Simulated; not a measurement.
fcc Cu was calculated with PBEsol (plane waves, PAW).

Numerical settings: plane-wave cutoff 520 eV, 30×30×30 k mesh, Fermi–Dirac smearing of the program's default width, no spin polarisation, scalar-relativistic PAW data made under PBE.

Computed at the level's own relaxed cell.

Hill averages of the elastic tensor: K = 168.3 GPa, G = 61.9 GPa. Volume 11.311 Å³/atom, mean atomic mass 63.546 u.

Q: Work out the density, the sound velocities of a polycrystal and the elastic Debye temperature, and Pugh's ratio at this level.

A: ρ = 1.66054 × 63.546/11.311 = 9.329 g/cm³. v_l = √[(K + 4G/3)/ρ] = 5.185 km/s and v_t = √(G/ρ) = 2.576 km/s. The mean follows from 3/v_m³ = 1/v_l³ + 2/v_t³: v_m = 2.891 km/s. Θ_D = (ħ/k_B) v_m (6π²/V)^(1/3) = 76.38 K Å s/km × 2.891 × 1.7364 Å⁻¹ = 383 K, counting all atoms of the cell. K/G = 2.72, to be set beside Pugh's rough bound of 1.75 between brittle and ductile metals.
